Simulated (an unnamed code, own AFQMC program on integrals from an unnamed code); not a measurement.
Two steps: the unnamed code writes the Fock matrix and Cholesky factors of the valence space, and afqmc projects on them the lowest state that overlaps trial and start.

```yaml
crystal:
  periodic: [false, false, false]
  atoms:
    - {symbol: F, position_ang: [-0.506567, -2.056540, 0.628255]}
    - {symbol: C, position_ang: [0.128639, -0.872591, 0.531147]}
    - {symbol: F, position_ang: [1.186226, -0.920930, 1.377578]}
    - {symbol: C, position_ang: [0.532860, -0.410199, -0.865661]}
    - {symbol: C, position_ang: [0.041201, 1.002050, -0.472604]}
    - {symbol: C, position_ang: [-0.708927, 0.387026, 0.731438]}
    - {symbol: H, position_ang: [1.591561, -0.546744, -1.126163]}
    - {symbol: H, position_ang: [-0.101870, -0.884745, -1.627123]}
    - {symbol: H, position_ang: [-0.568714, 1.536174, -1.213457]}
    - {symbol: H, position_ang: [0.866226, 1.656244, -0.157687]}
    - {symbol: H, position_ang: [-0.616499, 0.870804, 1.713665]}
    - {symbol: H, position_ang: [-1.767137, 0.184350, 0.514612]}
basis:
  gaussian: {orbitals: def2-SVP}
magnetization: {spin_polarized: true, initial_magnetization: 2}
correlation: {method: ccsd_t, electrons: outside_noble_gas, hamiltonian_folder: ham}
```

```sh
$ dft run in.yaml --threads 1 --pin off --events-out ev --progress --plain --max-ram 24576MiB --backend cuda --devices 0, --max-vram 18GiB
```

Options of the walk:

```
--method phaseless --trial cisd --walkers 600 --populations 10 --least-time 60 --time-step 0.005 --steps-per-block 50 --equilibration-blocks 28 --max-blocks 4000 --target-error 0.00036 --factor-cut 1e-05 --start spin_pure --seed 241 --release-times 0.21,0.42,0.63,0.9 --release-step 0.03 --release-every 5 --taylor-order 6
```

Times are imaginary, in 1/Eh. The walk had a cap of 239 s. With eight or more populations the least sampling time is a fifth of least-time, and the error comes from their spread.

afqmc prints:

```
orbitals 108  electrons 19 17  factors 927 of 1152
reference energy -353.17240253 Eh
CCSD correlation -0.98108250 Eh in 23 cycles, weight of the determinant in the CISD state 0.7411
energy of the start -354.150557 Eh
 block  time / (1/Eh)  mean weight  energy / Eh
     1     0.250  1.0001  -354.112289
     2     0.500  0.9974  -354.135822
     3     0.750  0.9993  -354.159658
     4     1.000  0.9993  -354.162863
     5     1.250  1.0003  -354.180043
    10     2.500  1.0011  -354.180933
    29     7.250  0.9992  -354.190176
    49    12.250  0.9997  -354.190069
    53    13.250  0.9991  -354.177135
    69    17.250  1.0009  -354.199360
    89    22.250  0.9995  -354.197047
   109    27.250  1.0035  -354.181149
   129    32.250  1.0029  -354.194247
   145    36.250  0.9973  -354.201870
   149    37.250  0.9998  -354.192977
   169    42.250  1.0004  -354.194195
   177    44.250  0.9984  -354.190121
error from the spread of 10 populations
released: time / (1/Eh)  energy / Eh  error  mean overlap
  0.21  -354.189316  0.000938  0.9980
  0.42  -354.190567  0.001131  0.9823
  0.63  -354.191287  0.001709  0.9773
  0.90  -354.190784  0.002371  0.9597
energy -354.189851 +/- 0.000577 Eh
(rows thinned)
```

The run passed its tests (sampling time, drift between the halves within three errors, error under three times the target), which doesn't prove that it has relaxed, ending at its cap on processor time.

Against this walk (error 15.7 meV) on the same determinant: CCSD(T) 87.7 meV higher. The error is statistical and leaves out the bias of the constraint. None of these is a sure reference here. The released energies get too noisy after the second time (errors over twice the walk's own, or jumping) (meV from the phaseless value at times in 1/Eh: 15 ± 26 at 0.21, -19 ± 31 at 0.42, -39 ± 47 at 0.63, -25 ± 65 at 0.90), so they give no level.

Cautions: constraint bias not in the error; error above the target (15.7 against 9.8 meV); another spin lies lower.

The walk took 4 min on 1 × NVIDIA H100 80GB HBM3 with 2 threads of AMD EPYC 7R13 Processor (Zen 3) (shared host) (the card was shared). The log's last line is the phaseless energy.
